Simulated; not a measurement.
## Molecular dynamics of BH$_{4}$NO

input.yaml

```yaml
crystal:
  periodic: [false, false, false]
  atoms:
    - { symbol: B, position_ang: [0.095933, -0.195636, 0.149993] }
    - { symbol: "N", position_ang: [-0.025402, 0.042626, 1.526533] }
    - { symbol: H, position_ang: [-0.917749, 0.133248, 1.991203] }
    - { symbol: H, position_ang: [0.77727, 0.138379, 2.137825] }
    - { symbol: O, position_ang: [1.357971, -0.303862, -0.391942] }
    - { symbol: H, position_ang: [1.329091, -0.467121, -1.341335] }
    - { symbol: H, position_ang: [-0.905614, -0.299533, -0.522177] }
basis:
  gaussian: { orbitals: cc-pVDZ }
hamiltonian:
  xc: b3lyp
md:
  timestep: 0.5
  n_steps: 166
  ensemble: nvt_nose_hoover
  temperature: 100.0
  initial_velocities: maxwell_boltzmann
  seed: 753644
  nose_hoover: { tau: 100.0, chain_length: 3 }
```

Command:

```bash
$ dft run input.yaml --threads 2 --pin off --max-ram 3072MiB --backend cpu --events-out ev --progress --plain --runs-dir out
```

It starts from a relaxed structure.

Output, in part (one step line in 3, the closing report, with atoms numbered from 0):

```
md step     0: t =     0.00 fs  T =   100.0 K  F+E_penalty+E_count = -4281.31282105 eV  E_kin = 0.064630 eV  conserved = -4281.24819105 eV  (22 SCF iters)
md step     3: t =     1.50 fs  T =    91.2 K  F+E_penalty+E_count = -4281.30705883 eV  E_kin = 0.058927 eV  conserved = -4281.24813185 eV  (24 SCF iters)
md step     6: t =     3.00 fs  T =    76.3 K  F+E_penalty+E_count = -4281.29740618 eV  E_kin = 0.049321 eV  conserved = -4281.24808820 eV  (23 SCF iters)
md step     9: t =     4.50 fs  T =    63.8 K  F+E_penalty+E_count = -4281.28937408 eV  E_kin = 0.041263 eV  conserved = -4281.24812006 eV  (24 SCF iters)
md step    12: t =     6.00 fs  T =    50.2 K  F+E_penalty+E_count = -4281.28049665 eV  E_kin = 0.032459 eV  conserved = -4281.24805844 eV  (24 SCF iters)
md step    15: t =     7.50 fs  T =    44.6 K  F+E_penalty+E_count = -4281.27683533 eV  E_kin = 0.028812 eV  conserved = -4281.24806056 eV  (23 SCF iters)
md step    18: t =     9.00 fs  T =    46.2 K  F+E_penalty+E_count = -4281.27794400 eV  E_kin = 0.029872 eV  conserved = -4281.24813156 eV  (23 SCF iters)
md step    21: t =    10.50 fs  T =    44.0 K  F+E_penalty+E_count = -4281.27642711 eV  E_kin = 0.028420 eV  conserved = -4281.24809744 eV  (24 SCF iters)
md step    24: t =    12.00 fs  T =    41.7 K  F+E_penalty+E_count = -4281.27494478 eV  E_kin = 0.026954 eV  conserved = -4281.24811588 eV  (22 SCF iters)
md step    27: t =    13.50 fs  T =    36.2 K  F+E_penalty+E_count = -4281.27136501 eV  E_kin = 0.023382 eV  conserved = -4281.24814830 eV  (21 SCF iters)
md step    30: t =    15.00 fs  T =    23.3 K  F+E_penalty+E_count = -4281.26290739 eV  E_kin = 0.015043 eV  conserved = -4281.24806480 eV  (22 SCF iters)
md step    33: t =    16.50 fs  T =    16.4 K  F+E_penalty+E_count = -4281.25846629 eV  E_kin = 0.010625 eV  conserved = -4281.24806867 eV  (22 SCF iters)
md step    36: t =    18.00 fs  T =    16.4 K  F+E_penalty+E_count = -4281.25845760 eV  E_kin = 0.010611 eV  conserved = -4281.24810049 eV  (22 SCF iters)
md step    39: t =    19.50 fs  T =    18.4 K  F+E_penalty+E_count = -4281.25968021 eV  E_kin = 0.011906 eV  conserved = -4281.24806058 eV  (23 SCF iters)
md step    42: t =    21.00 fs  T =    27.6 K  F+E_penalty+E_count = -4281.26558984 eV  E_kin = 0.017824 eV  conserved = -4281.24810076 eV  (20 SCF iters)
md step    45: t =    22.50 fs  T =    36.9 K  F+E_penalty+E_count = -4281.27159979 eV  E_kin = 0.023877 eV  conserved = -4281.24813524 eV  (22 SCF iters)
md step    48: t =    24.00 fs  T =    40.8 K  F+E_penalty+E_count = -4281.27393065 eV  E_kin = 0.026359 eV  conserved = -4281.24808435 eV  (22 SCF iters)
md step    51: t =    25.50 fs  T =    46.1 K  F+E_penalty+E_count = -4281.27727516 eV  E_kin = 0.029792 eV  conserved = -4281.24811441 eV  (25 SCF iters)
md step    54: t =    27.00 fs  T =    49.4 K  F+E_penalty+E_count = -4281.27924191 eV  E_kin = 0.031903 eV  conserved = -4281.24811027 eV  (25 SCF iters)
md step    57: t =    28.50 fs  T =    52.1 K  F+E_penalty+E_count = -4281.28082183 eV  E_kin = 0.033690 eV  conserved = -4281.24805729 eV  (25 SCF iters)
md step    60: t =    30.00 fs  T =    62.9 K  F+E_penalty+E_count = -4281.28767355 eV  E_kin = 0.040684 eV  conserved = -4281.24809828 eV  (24 SCF iters)
md step    63: t =    31.50 fs  T =    75.1 K  F+E_penalty+E_count = -4281.29530769 eV  E_kin = 0.048528 eV  conserved = -4281.24811989 eV  (24 SCF iters)
md step    66: t =    33.00 fs  T =    83.5 K  F+E_penalty+E_count = -4281.30047483 eV  E_kin = 0.053984 eV  conserved = -4281.24810254 eV  (24 SCF iters)
md step    69: t =    34.50 fs  T =    89.4 K  F+E_penalty+E_count = -4281.30397995 eV  E_kin = 0.057749 eV  conserved = -4281.24814577 eV  (24 SCF iters)
md step    72: t =    36.00 fs  T =    86.8 K  F+E_penalty+E_count = -4281.30201586 eV  E_kin = 0.056122 eV  conserved = -4281.24812220 eV  (24 SCF iters)
md step    75: t =    37.50 fs  T =    80.3 K  F+E_penalty+E_count = -4281.29744251 eV  E_kin = 0.051879 eV  conserved = -4281.24809186 eV  (23 SCF iters)
md step    78: t =    39.00 fs  T =    74.9 K  F+E_penalty+E_count = -4281.29374204 eV  E_kin = 0.048439 eV  conserved = -4281.24811559 eV  (23 SCF iters)
md step    81: t =    40.50 fs  T =    67.5 K  F+E_penalty+E_count = -4281.28862376 eV  E_kin = 0.043615 eV  conserved = -4281.24808945 eV  (25 SCF iters)
md step    84: t =    42.00 fs  T =    61.2 K  F+E_penalty+E_count = -4281.28430640 eV  E_kin = 0.039549 eV  conserved = -4281.24808664 eV  (25 SCF iters)
md step    87: t =    43.50 fs  T =    56.3 K  F+E_penalty+E_count = -4281.28093267 eV  E_kin = 0.036375 eV  conserved = -4281.24812224 eV  (25 SCF iters)
md step    90: t =    45.00 fs  T =    47.6 K  F+E_penalty+E_count = -4281.27507224 eV  E_kin = 0.030755 eV  conserved = -4281.24809839 eV  (24 SCF iters)
md step    93: t =    46.50 fs  T =    38.5 K  F+E_penalty+E_count = -4281.26899946 eV  E_kin = 0.024868 eV  conserved = -4281.24809829 eV  (22 SCF iters)
md step    96: t =    48.00 fs  T =    29.4 K  F+E_penalty+E_count = -4281.26295512 eV  E_kin = 0.018974 eV  conserved = -4281.24810183 eV  (22 SCF iters)
md step    99: t =    49.50 fs  T =    20.7 K  F+E_penalty+E_count = -4281.25717531 eV  E_kin = 0.013359 eV  conserved = -4281.24805385 eV  (23 SCF iters)
md step   102: t =    51.00 fs  T =    20.0 K  F+E_penalty+E_count = -4281.25664495 eV  E_kin = 0.012907 eV  conserved = -4281.24807412 eV  (22 SCF iters)
md step   105: t =    52.50 fs  T =    24.5 K  F+E_penalty+E_count = -4281.25946648 eV  E_kin = 0.015825 eV  conserved = -4281.24809528 eV  (21 SCF iters)
md step   108: t =    54.00 fs  T =    30.4 K  F+E_penalty+E_count = -4281.26312757 eV  E_kin = 0.019655 eV  conserved = -4281.24807606 eV  (20 SCF iters)
md step   111: t =    55.50 fs  T =    39.5 K  F+E_penalty+E_count = -4281.26884363 eV  E_kin = 0.025531 eV  conserved = -4281.24811809 eV  (21 SCF iters)
md step   114: t =    57.00 fs  T =    44.5 K  F+E_penalty+E_count = -4281.27185342 eV  E_kin = 0.028785 eV  conserved = -4281.24812843 eV  (21 SCF iters)
md step   117: t =    58.50 fs  T =    43.5 K  F+E_penalty+E_count = -4281.27088912 eV  E_kin = 0.028133 eV  conserved = -4281.24808846 eV  (22 SCF iters)
md step   120: t =    60.00 fs  T =    42.4 K  F+E_penalty+E_count = -4281.26987738 eV  E_kin = 0.027376 eV  conserved = -4281.24810717 eV  (24 SCF iters)
md step   123: t =    61.50 fs  T =    40.0 K  F+E_penalty+E_count = -4281.26804271 eV  E_kin = 0.025851 eV  conserved = -4281.24806727 eV  (24 SCF iters)
md step   126: t =    63.00 fs  T =    43.9 K  F+E_penalty+E_count = -4281.27025128 eV  E_kin = 0.028369 eV  conserved = -4281.24803660 eV  (24 SCF iters)
md step   129: t =    64.50 fs  T =    59.2 K  F+E_penalty+E_count = -4281.27982451 eV  E_kin = 0.038238 eV  conserved = -4281.24809559 eV  (24 SCF iters)
md step   132: t =    66.00 fs  T =    75.8 K  F+E_penalty+E_count = -4281.29012680 eV  E_kin = 0.049021 eV  conserved = -4281.24809747 eV  (25 SCF iters)
md step   135: t =    67.50 fs  T =    91.1 K  F+E_penalty+E_count = -4281.29936904 eV  E_kin = 0.058859 eV  conserved = -4281.24810562 eV  (25 SCF iters)
md step   138: t =    69.00 fs  T =   101.5 K  F+E_penalty+E_count = -4281.30545434 eV  E_kin = 0.065594 eV  conserved = -4281.24816326 eV  (24 SCF iters)
md step   141: t =    70.50 fs  T =    98.4 K  F+E_penalty+E_count = -4281.30270650 eV  E_kin = 0.063627 eV  conserved = -4281.24812105 eV  (24 SCF iters)
md step   144: t =    72.00 fs  T =    89.0 K  F+E_penalty+E_count = -4281.29589154 eV  E_kin = 0.057530 eV  conserved = -4281.24809257 eV  (25 SCF iters)
md step   147: t =    73.50 fs  T =    78.7 K  F+E_penalty+E_count = -4281.28864700 eV  E_kin = 0.050895 eV  conserved = -4281.24810642 eV  (24 SCF iters)
md step   150: t =    75.00 fs  T =    66.5 K  F+E_penalty+E_count = -4281.28015190 eV  E_kin = 0.043004 eV  conserved = -4281.24804717 eV  (25 SCF iters)
md step   153: t =    76.50 fs  T =    61.2 K  F+E_penalty+E_count = -4281.27625649 eV  E_kin = 0.039582 eV  conserved = -4281.24805515 eV  (25 SCF iters)
md step   156: t =    78.00 fs  T =    61.7 K  F+E_penalty+E_count = -4281.27615773 eV  E_kin = 0.039909 eV  conserved = -4281.24810700 eV  (25 SCF iters)
md step   159: t =    79.50 fs  T =    59.9 K  F+E_penalty+E_count = -4281.27448123 eV  E_kin = 0.038740 eV  conserved = -4281.24808047 eV  (23 SCF iters)
md step   162: t =    81.00 fs  T =    58.8 K  F+E_penalty+E_count = -4281.27326720 eV  E_kin = 0.037976 eV  conserved = -4281.24810612 eV  (24 SCF iters)
md step   165: t =    82.50 fs  T =    53.5 K  F+E_penalty+E_count = -4281.26940357 eV  E_kin = 0.034548 eV  conserved = -4281.24813524 eV  (24 SCF iters)
md step   166: t =    83.00 fs  T =    49.4 K  F+E_penalty+E_count = -4281.26662433 eV  E_kin = 0.031929 eV  conserved = -4281.24811709 eV  (23 SCF iters)
Total energy: -4281.26683111 eV, -157.3336540964 hartree
Atom 0 at     0.102359    -0.192820     0.145329 Å, force    -0.426315    -0.134007     0.481897 eV/Å
Atom 1 at    -0.021927     0.033525     1.525818 Å, force    -0.319728     0.155316     0.099707 eV/Å
Atom 2 at    -0.923681     0.174909     1.969601 Å, force     0.141345    -0.077270    -0.097463 eV/Å
Atom 3 at     0.757704     0.268427     2.126298 Å, force     0.142649    -0.081083     0.004733 eV/Å
Atom 4 at     1.352378    -0.322469    -0.387455 Å, force     0.408808     0.259208    -0.098441 eV/Å
Atom 5 at     1.332633    -0.225239    -1.342525 Å, force     0.059790    -0.206474    -0.252693 eV/Å
Atom 6 at    -0.912099    -0.321517    -0.499125 Å, force    -0.006549     0.084310    -0.137741 eV/Å
Dipole moment:    -0.085429     0.155733     0.046574 e Å
```

The run went to its last step. The conserved energy stayed within 0.023 meV per atom of its start (net change 0.011 meV per atom), so the integration is sound. The mean temperature of the second half is 45 % below the set value. A run of 0.083 ps of so small a system gives no equilibrium averages.

The same pairs are bonded in the first frame and the last. Pairs count as bonded within 1.25 times the sum of covalent radii (0.12 Å more for H–H).

Last frame:

```xyz
7
Properties=species:S:1:pos:R:3
B 0.102 -0.193 0.145
N -0.022 0.034 1.526
H -0.924 0.175 1.970
H 0.758 0.268 2.126
O 1.352 -0.323 -0.388
H 1.333 -0.225 -1.343
H -0.912 -0.322 -0.499
```

The run took 100 s on 2 threads of AMD EPYC 7B13 (Zen 3), on a shared host, peak memory 0.12 GiB.
